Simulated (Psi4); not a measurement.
# HSE06/6-31G(d) (spherical functions) run of C2F4 (tetrafluoroethylene)

Aim: the vertical singlet–triplet gap of C2F4 (tetrafluoroethylene) at HSE06/6-31G* (spherical functions), from 2 runs. 

Program for the calculation: Psi4 1.11.

## 1. The molecule

The species is C2F4 (6 atoms), meant as a singlet with charge 0. As SMILES, `FC(F)=C(F)F`. The coordinates come from a PBE0-D4/def2-TZVP relaxation.

Bond lengths: F1–C2 1.310 Å, C2–F3 1.310 Å, C2–C4 1.320 Å, C4–F5 1.310 Å, C4–F6 1.310 Å. Angles: F1–C2–F3 113.3°, F1–C2–C4 123.4°, F3–C2–C4 123.4°, C2–C4–F5 123.4°, C2–C4–F6 123.4°, F5–C4–F6 113.3°.

## 2. The energy at HSE06/6-31G(d) (spherical functions)

Input file c2f4.py:

```python
import psi4

psi4.set_memory(1600000000)
psi4.set_num_threads(1)
psi4.core.set_output_file('c2f4.out', False)

mol = psi4.geometry("""
0 1
F      1.169200    -1.134500    -0.708000
C      0.202500    -0.640200     0.025700
F     -0.337500    -1.520600     0.832300
C     -0.188400     0.618800    -0.041100
F      0.351500     1.499300    -0.847600
F     -1.155200     1.113100     0.692600
symmetry c1
""")

psi4.set_options({
    'puream': True,
    'e_convergence': 1e-09,
    'd_convergence': 1e-08,
    'scf_type': 'pk',
    'dft_radial_points': 99,
    'dft_spherical_points': 590,
})

result, w = psi4.energy("hse06/6-31G*", molecule=mol, return_wfn=True)
psi4.oeprop(w, "QUADRUPOLE", "MAYER_INDICES", "DIPOLE", title="HSE06")
print(f'hse06/6-31G* energy: {result:.10f} Eh')
for k, v in sorted(psi4.core.scalar_variables().items()):
    print(f'{k:45s} {v:18.10f}')
```

Run with:

```sh
$ python c2f4.py
```

c2f4.out, shortened:

```text
[...]
  Running in c1 symmetry.
[...]
  Nuclear repulsion =  245.555220689731556
[...]
  Multiplicity = 1
[...]
  Nalpha       = 24
  Nbeta        = 24
[...]
    Number of basis functions: 84
[...]
   @RKS iter   1:  -475.04461000878672   -5.83094e-02   4.18936e-03 DIIS/ADIIS
[...]
   @RKS iter  10:  -475.08449933050906   -3.75167e-12   7.00261e-09 DIIS
[...]
    Orbital Energies [Eh]
    ---------------------
    Doubly Occupied:
       1A    -24.818788     2A    -24.818724     3A    -24.818715
       4A    -24.818691     5A    -10.394438     6A    -10.393550
       7A     -1.325758     8A     -1.310954     9A     -1.266215
      10A     -1.255133    11A     -0.810769    12A     -0.664419
      13A     -0.619631    14A     -0.611994    15A     -0.566821
      16A     -0.557554    17A     -0.512455    18A     -0.484409
      19A     -0.459136    20A     -0.454057    21A     -0.448862
      22A     -0.442429    23A     -0.429559    24A     -0.244907
[...]
  @RKS Final Energy:  -475.08449933050906
   => Energetics <=
    Nuclear Repulsion Energy =            245.5552206897315557
    One-Electron Energy =               -1147.1761440279437920
    Two-Electron Energy =                 466.9594122120201973
    DFT Exchange-Correlation Energy =     -40.4229882043169653
    Empirical Dispersion Energy =           0.0000000000000000
    VV10 Nonlocal Energy =                  0.0000000000000000
    Total Energy =                       -475.0844993305090611
[...]
 Multipole Moments:
 ------------------------------------------------------------------------------------
     Multipole            Electronic (a.u.)      Nuclear  (a.u.)        Total (a.u.)
 ------------------------------------------------------------------------------------
 L = 1.  Multiply by 2.5417464519 to convert [e a0] to [Debye]
 Dipole X            :          0.0001221            0.0000453            0.0001674
 Dipole Y            :         -0.0000570           -0.0000226           -0.0000796
 Dipole Z            :         -0.0000998           -0.0000226           -0.0001224
 Magnitude           :                                                    0.0002221
 L = 2.  Multiply by 1.3450342976 to convert [e a0^2] to [Debye ang]
 Quadrupole XX       :       -118.2607456           96.0881129          -22.1726327
 Quadrupole XY       :         56.0941891          -55.7895882            0.3046008
[...]
```

The script printed:

```text
hse06/6-31G* energy: -475.0844993305 Eh
CURRENT ENERGY                                   -475.0844993305
CURRENT REFERENCE ENERGY                         -475.0844993305
DD SOLVATION ENERGY                                 0.0000000000
DFT FUNCTIONAL TOTAL ENERGY                      -475.0844993305
DFT TOTAL ENERGY                                 -475.0844993305
DFT VV10 ENERGY                                     0.0000000000
DFT XC ENERGY                                     -40.4229882043
GRID ELECTRONS ALPHA                               23.9999999015
GRID ELECTRONS BETA                                23.9999999015
GRID ELECTRONS TOTAL                               47.9999998031
NUCLEAR REPULSION ENERGY                          245.5552206897
ONE-ELECTRON ENERGY                             -1147.1761440279
PCM POLARIZATION ENERGY                             0.0000000000
PE ENERGY                                           0.0000000000
SCF ITERATION ENERGY                             -475.0844993305
SCF ITERATIONS                                     10.0000000000
SCF TOTAL ENERGY                                 -475.0844993305
TWO-ELECTRON ENERGY                               466.9594122120
XC GRID RADIAL POINTS                              99.0000000000
XC GRID SPHERICAL POINTS                          590.0000000000
XC GRID TOTAL POINTS                           331355.0000000000
```

Run time: 23 s. Hardware: 1 thread of Intel Xeon Platinum 8375C at 2.90GHz (Ice Lake), shared host; peak memory 1 GiB.

## 3. The triplet: energy and gradient at UHSE06/6-31G(d) (spherical functions)

Input file c2f4.inp:

```
memory 1600 MB

molecule mol {
  0 3
  F
  C 1 1.310403
  F 2 1.310461 1 113.27803
  C 2 1.31998 1 123.36136 3 -179.99481
  F 4 1.310425 2 123.36791 1 -0.00722
  F 4 1.310477 5 113.2713 2 179.99658
  symmetry c1
}

set {
  basis                6-31G*
  reference            uks
  puream               true
  e_convergence        1e-09
  d_convergence        1e-08
  scf_type             pk
  dft_radial_points    99
  dft_spherical_points 590
  maxiter              200
}

energy_value = gradient('hse06')
```

Run with:

```sh
$ psi4 c2f4.inp c2f4.out -n 1
```

c2f4.out, shortened:

```text
[...]
  Running in c1 symmetry.
[...]
  Nuclear repulsion =  245.555227630409746
[...]
  Multiplicity = 3
[...]
  Nalpha       = 25
  Nbeta        = 23
[...]
    Number of basis functions: 84
[...]
   @UKS iter   1:  -474.87270346387493    1.13598e-01   3.70931e-03 ADIIS/DIIS
[...]
   @UKS iter  11:  -474.91101581244322   -1.79625e-11   4.02666e-09 DIIS
[...]
   @S^2 Observed:                2.006499659E+00
[...]
  @UKS Final Energy:  -474.91101581244322
   => Energetics <=
    Nuclear Repulsion Energy =            245.5552276304097461
    One-Electron Energy =               -1147.1834501521807397
    Two-Electron Energy =                 467.1879873211406675
    DFT Exchange-Correlation Energy =     -40.4707806118128488
    Empirical Dispersion Energy =           0.0000000000000000
    VV10 Nonlocal Energy =                  0.0000000000000000
    Total Energy =                       -474.9110158124432246
[...]
 Multipole Moments:
 ------------------------------------------------------------------------------------
     Multipole            Electronic (a.u.)      Nuclear  (a.u.)        Total (a.u.)
 ------------------------------------------------------------------------------------
 L = 1.  Multiply by 2.5417464519 to convert [e a0] to [Debye]
 Dipole X            :         -0.0000222            0.0000084           -0.0000138
 Dipole Y            :          0.0000141           -0.0000045            0.0000096
 Dipole Z            :         -0.0001612           -0.0000547           -0.0002159
 Magnitude           :                                                    0.0002166
[...]
  -Total Gradient:
     Atom            X                  Y                   Z
    ------   -----------------  -----------------  -----------------
       1        0.000014130147    -0.010678375072     0.014087908935
       2       -0.000048431248     0.183593101699     0.120834676032
       3        0.000003057905     0.008670899182    -0.015356058991
       4        0.000041228584    -0.183580504232    -0.120926497336
       5       -0.000011291764    -0.008695728191     0.015383537746
       6        0.000001308331     0.010690649738    -0.014023630260
[...]
```

Wall time 43 s (1 thread of Intel Xeon Platinum 8375C at 2.90GHz (Ice Lake), shared host); peak memory 1 GiB.

## 4. Summary of results

At HSE06/6-31G* (spherical functions):

| quantity | value |
| --- | --- |
| singlet: total energy | -475.08450 Eh |
| singlet: dipole moment | 0.00 D |
| singlet: HOMO energy | -6.66 eV |
| singlet: LUMO energy | 0.89 eV |
| singlet: HOMO–LUMO gap | 7.55 eV |
| triplet: total energy | -474.91102 Eh |
| triplet: dipole moment | 0.00 D |
| triplet: HOMO energy (highest over α and β) | -1.91 eV |
| triplet: ⟨S²⟩ | 2.006 |
| triplet: largest force on an atom | 11.304 eV/Å |
| vertical energy of the triplet above the singlet | 4.721 eV |

In words: At this shape the triplet lies 4.72 eV (109 kcal/mol) above the singlet.
